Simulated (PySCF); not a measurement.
Compound: C₃HFO₂.
Cartesian coordinates in Å at the PBE0-D3(BJ)/def2-SVP level; atoms count from 1:
```
atom  x, y, z in Å
O1    -2.159   -0.447    0.157
C2    -1.007   -0.152    0.284
C3     0.337    0.003   -0.279
O4     1.217   -0.060   -1.252
C5     0.133    0.307    1.014
F6     0.699    0.737    2.107
H7     0.785   -0.383   -2.054
```

Jobs on this species (7 atoms, 44 electrons) with PySCF (density fitting). Hardware of each: one thread of an Arm Neoverse V1, no GPU, on a shared host. Times come from a shared host and carry two figures at best.

```tsv
level and settings	work	basis functions	SCF cycles	wall time
B3LYP/pcJ-1	spin–spin couplings from 7 perturbed nuclei	172	?	?
PBE0-D3(BJ)/def2-SVP, grid level 1	geometry optimisation from a GFN2-xTB start	89	?	?
PBE0/pcSseg-1	shieldings, charges and field gradients	107	13	5.5 s
delta-SCF UKS SCAN, pcX-2 on the ionised atom, pcseg-1 elsewhere, spin-free X2C	ΔSCF core ionisation, 6 holes	120	120	27 s
PBE0/def2-SVPD	10 singlets by full TDDFT, 4 Tamm–Dancoff triplets, polarisability, ΔSCF ions	137	13	26 s
B97-2/pcSseg-2	shieldings	230	15	17 s
```

Question: Fill in the missing figures.

Answer: 
- B3LYP/pcJ-1; spin–spin couplings from 7 perturbed nuclei: 18 s, 15 SCF cycles
- PBE0-D3(BJ)/def2-SVP, grid level 1; geometry optimisation from a GFN2-xTB start: 15 s, 48 SCF cycles

Question: What do all jobs in the table cost together?

Answer: About 1.8 min; the longest takes about 25 % of that, and about 4.9 times as long as the shortest.
